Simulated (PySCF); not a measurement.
CH2Cl2, charge -1, doublet, at the geometry of the source list (a state made from the parent by changing its charge; the spin is typed, not shown lowest) (in this run its highest filled SCF level lies above zero, so its values depend strongly on the basis, on diffuse functions most of all); PySCF with CCSD(T)/6-31G**.

Here is a job for PySCF.
```python
from pyscf import gto, scf, cc

mol = gto.Mole()
mol.atom = '''
    Cl   -1.44920000    0.86250000   -0.04120000
    C    -0.00220000   -0.15550000    0.00900000
    Cl    1.47330000    0.81980000   -0.05570000
    H    -0.00570000   -0.71150000    0.94580000
    H    -0.01620000   -0.81530000   -0.85780000
'''
mol.basis = '6-31g**'
mol.charge = -1
mol.spin = 1
mol.verbose = 4
mol.build()

mf = scf.UHF(mol)
mf.kernel()

mycc = cc.CCSD(mf)
mycc.kernel()
et = mycc.ccsd_t()
print('E(CCSD(T)) = %.10f' % (mycc.e_tot + et))
```

### Question
Predict the main parts of the log of this PySCF run.

### Answer

```
PySCF version 2.14.0

[INPUT] verbose = 4
[INPUT] num. atoms = 5
[INPUT] num. electrons = 43
[INPUT] charge = -1
[INPUT] spin (= nelec alpha-beta = 2S) = 1
[INPUT] symmetry False subgroup None
[INPUT] Mole.unit = angstrom
[INPUT] Symbol           X                Y                Z      unit          X                Y                Z       unit  Magmom
[INPUT]  1 Cl    -1.449200000000   0.862500000000  -0.041200000000 AA   -2.738591099720   1.629888782437  -0.077856716332 Bohr   0.0
[INPUT]  2 C     -0.002200000000  -0.155500000000   0.009000000000 AA   -0.004157397474  -0.293852412370   0.017007535121 Bohr   0.0
[INPUT]  3 Cl     1.473300000000   0.819800000000  -0.055700000000 AA    2.784133499322   1.549197476918  -0.105257745138 Bohr   0.0
[INPUT]  4 H     -0.005700000000  -0.711500000000   0.945800000000 AA   -0.010771438910  -1.344540137628   1.787302968614 Bohr   0.0
[INPUT]  5 H     -0.016200000000  -0.815300000000  -0.857800000000 AA   -0.030613563218  -1.540693709358  -1.621007069652 Bohr   0.0

nuclear repulsion = 134.732516689966
number of shells = 28
number of NR pGTOs = 143
number of NR cGTOs = 60
basis = 6-31g**
ecp = {}

******** <class 'pyscf.scf.uhf.UHF'> ********
method = UHF
initial guess = minao
damping factor = 0
level_shift factor = 0
DIIS = <class 'pyscf.scf.diis.CDIIS'>
diis_start_cycle = 1
diis_space = 8
diis_damp = 0
SCF conv_tol = 1e-09
SCF conv_tol_grad = None
SCF max_cycles = 50
direct_scf = True
direct_scf_tol = 1e-13
number electrons alpha = 22  beta = 21
Set gradient conv threshold to 3.16228e-05
init E= -958.242292352655

cycle= 1 E= -957.818061565279  delta_E= 0.424  |g|= 0.264  |ddm|= 4.94
cycle= 2 E= -957.856263765297  delta_E= -0.0382  |g|= 0.117  |ddm|= 0.61
cycle= 3 E= -957.863775502517  delta_E= -0.00751  |g|= 0.0275  |ddm|= 0.229
cycle= 4 E= -957.864786970619  delta_E= -0.00101  |g|= 0.0138  |ddm|= 0.266
cycle= 5 E= -957.865087421124  delta_E= -0.0003  |g|= 0.00673  |ddm|= 0.125
cycle= 6 E= -957.865294077156  delta_E= -0.000207  |g|= 0.00308  |ddm|= 0.209
cycle= 7 E= -957.865345043334  delta_E= -5.1e-05  |g|= 0.00101  |ddm|= 0.132
cycle= 8 E= -957.865349462727  delta_E= -4.42e-06  |g|= 0.000373  |ddm|= 0.0386
cycle= 9 E= -957.865349869747  delta_E= -4.07e-07  |g|= 0.000166  |ddm|= 0.00883
cycle= 10 E= -957.865349944375  delta_E= -7.46e-08  |g|= 6.11e-05  |ddm|= 0.0025
cycle= 11 E= -957.865349953998  delta_E= -9.62e-09  |g|= 1.74e-05  |ddm|= 0.000668
cycle= 12 E= -957.865349954693  delta_E= -6.96e-10  |g|= 5.66e-06  |ddm|= 0.000122
Extra cycle  E= -957.865349954745  delta_E= -5.18e-11  |g|= 3.55e-06  |ddm|= 4.23e-05
converged SCF energy = -957.865349954745  <S^2> = 0.76474605  2S+1 = 2.0146921

******** <class 'pyscf.cc.uccsd.UCCSD'> ********
CC2 = 0
CCSD nocc = (np.int64(22), np.int64(21)), nmo = (60, 60)
max_cycle = 50
direct = 0
conv_tol = 1e-07
conv_tol_normt = 1e-06
diis_space = 6
diis_start_cycle = 0
diis_start_energy_diff = 1e+09
Init t2, MP2 energy = -0.424150325191649
Init E_corr(UCCSD) = -0.424150325205968
cycle = 1  E_corr(UCCSD) = -0.444530098091926  dE = -0.0203797729  norm(t1,t2) = 0.0690025
cycle = 2  E_corr(UCCSD) = -0.453140905502992  dE = -0.00861080741  norm(t1,t2) = 0.0215372
cycle = 3  E_corr(UCCSD) = -0.454763520088648  dE = -0.00162261459  norm(t1,t2) = 0.0120776
cycle = 4  E_corr(UCCSD) = -0.456083526882519  dE = -0.00132000679  norm(t1,t2) = 0.00685092
cycle = 5  E_corr(UCCSD) = -0.455861257233096  dE = 0.000222269649  norm(t1,t2) = 0.00424888
cycle = 6  E_corr(UCCSD) = -0.455866754051175  dE = -5.49681808e-06  norm(t1,t2) = 0.00179132
cycle = 7  E_corr(UCCSD) = -0.455937326358657  dE = -7.05723075e-05  norm(t1,t2) = 0.000700199
cycle = 8  E_corr(UCCSD) = -0.45593879981661  dE = -1.47345795e-06  norm(t1,t2) = 0.000203916
cycle = 9  E_corr(UCCSD) = -0.455933997446592  dE = 4.80237002e-06  norm(t1,t2) = 8.23504e-05
cycle = 10  E_corr(UCCSD) = -0.455933270356449  dE = 7.27090143e-07  norm(t1,t2) = 2.32859e-05
cycle = 11  E_corr(UCCSD) = -0.4559331094707  dE = 1.60885749e-07  norm(t1,t2) = 8.8892e-06
cycle = 12  E_corr(UCCSD) = -0.455932941178372  dE = 1.68292328e-07  norm(t1,t2) = 3.81451e-06
cycle = 13  E_corr(UCCSD) = -0.455932929453174  dE = 1.17251984e-08  norm(t1,t2) = 1.85486e-06
cycle = 14  E_corr(UCCSD) = -0.455932889978241  dE = 3.94749331e-08  norm(t1,t2) = 1.19914e-06
cycle = 15  E_corr(UCCSD) = -0.455932876680114  dE = 1.32981272e-08  norm(t1,t2) = 8.64091e-07
UCCSD converged
E(UCCSD) = -958.3212828314254  E_corr = -0.4559328766801138
UCCSD(T) correction = -0.0126290802341734
E(CCSD(T)) = -958.3339119117
```
